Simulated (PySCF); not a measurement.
Structure problem from calculated spectra and properties.

Elements present: C, H, N and O. Monoisotopic mass: 71.0371 u.

| Quantity | Value |
| --- | --- |
| Couplings | largest of the computed one-bond spin–spin couplings (means over like bonds): 13C–1H +186.0, 13C–1H +184.3, 13C–1H +182.7, 13C–1H +181.1, 13C–13C +51.7, 15N–1H -45.7, 17O–13C +30.1, 17O–13C +28.7 Hz [B3LYP/pcJ-1, spin–dipole term left out for some pairs] |
| Polarisability | 47.0 au [wB97X-D/def2-SVPD] |
| 1H NMR | chemical shifts (computed TMS as zero) by class: 10.09 (1 H), 7.25 (1 H), 2.84 (1 H), 2.65 (1 H), 2.62 (1 H) ppm [GIAO KT3/pcSseg-2] |
| Valence photoelectron | vertical ionisation energy: 10.29 eV [ΔSCF wB97X-D/def2-SVPD] |
| 13C NMR | chemical shifts (computed TMS as zero) by class: 173.7 (1 C), 54.7 (1 C), 46.8 (1 C) ppm [GIAO KT3/pcSseg-2] |
| UV, first state | lowest singlet excitation: 5.27 eV (235 nm, f = 0.004) [TDDFT wB97X-D/def2-SVPD] |
| UV, strongest line | among the 10 lowest singlet transitions: S3 at 7.65 eV (162 nm, f = 0.325) [TDDFT wB97X-D/def2-SVPD] |
| NMR, other nuclei | isotropic shieldings of nuclei other than C and H, by class: -71 (1 N), 289 (1 O) ppm [GIAO KT3/pcSseg-2] |
| Rotational structure | rotational constants A, B, C: 18.076, 3.218, 3.111 GHz [PBE0-D3(BJ)/def2-SVP] |

Electronic properties: PySCF, gas phase, density fitting. Levels stand in brackets. One conformer (not necessarily the lowest) at the PBE0-D3(BJ)/def2-SVP geometry, without solvent, vibrations or thermal averaging. NMR values are class means; diastereotopic atoms form classes of their own.

**Question.** Which formula fits the mass and the elements?

**Answer.** C3H5NO (calculated 71.0371). No other formula that holds each of these elements comes within 0.0003 u with a fitting electron parity and a possible valence count.

**Question.** What is the compound? Reason from the data.

**Answer.** Numbering: `[H]/[N:1]=[CH:2]\[C@H:3]1[CH2:4][O:5]1`. Its formula, C3H5NO, gives 2 degrees of unsaturation: 1 ring and 1 π bond in the structure found. 3 carbons fall into 3 classes; from least to most shielded: imine carbon [C2] (173.7 ppm), ring sp3 carbon bound to oxygen [C3] (54.7 ppm), ring sp3 carbon bound to oxygen [C4] (46.8 ppm). Hydrogen classes from least to most shielded: 1 H on an imine nitrogen, N1 (10.09 ppm), 1 H on an imine carbon, C2 (7.25 ppm), 1 H on an sp3 carbon bound to oxygen, C4 (2.84 ppm), 1 H on an sp3 carbon bound to oxygen, C3 (2.65 ppm), 1 H on an sp3 carbon bound to oxygen, C4 (2.62 ppm). The other shieldings belong to: -71 ppm, imine nitrogen [N1]; 289 ppm, epoxide oxygen [O5]. The couplings run between: +186.0 Hz, sp3 carbon bound to oxygen [C4] and its hydrogen; +184.3 Hz, sp3 carbon bound to oxygen [C4] and its hydrogen; +182.7 Hz, imine carbon [C2] and its hydrogen; +181.1 Hz, sp3 carbon bound to oxygen [C3] and its hydrogen; +51.7 Hz, imine carbon [C2] and sp3 carbon bound to oxygen [C3]; -45.7 Hz, imine nitrogen [N1] and its hydrogen; +30.1 Hz, epoxide oxygen [O5] and sp3 carbon bound to oxygen [C4]; +28.7 Hz, epoxide oxygen [O5] and sp3 carbon bound to oxygen [C3]. The first electron is taken from the HOMO, whose largest Löwdin shares are 0.50 on the imine nitrogen, 0.14 on the imine carbon, 0.13 on the epoxide oxygen and 0.08 on an sp3 carbon bound to oxygen. The optimised geometry has point group C1 and is an asymmetric top. Structure: `[H]/N=C\[C@H]1CO1`. Computed isomers that give other values at the same levels: `C1=NCCO1` (rotational constant A: 8.604 GHz; this holds for the one conformer computed); `CCN=C=O` (rotational constant A: 15.864 GHz; this holds for the one conformer computed); `C/C=N/C=O` (rotational constant A: 22.417 GHz; this holds for the one conformer computed). The assignments are read from this structure; whether some other isomer fits the data as well wasn't checked. The mirror image fits equally.

Conformer computed: `[H]/[N:1]=[CH:2]\[C@H:3]1[CH2:4][O:5]1`: N1–C2–C3–C4 140°.

Wall-clock times with 10 atoms in the input: B3LYP/pcJ-1 indirect spin-spin coupling, 10 s; PBE0-D3(BJ)/def2-SVP geometry optimisation (4 runs), 9.7 to 27 s each; KT3/pcSseg-2 NMR shielding, 23 s; TDDFT wB97X-D/def2-SVPD, 52 s. They ran on one thread of Arm Neoverse V2 (where recorded). The times give a sense of scale, and aren't a controlled comparison. Some hosts were shared with other jobs, which can slow a run.
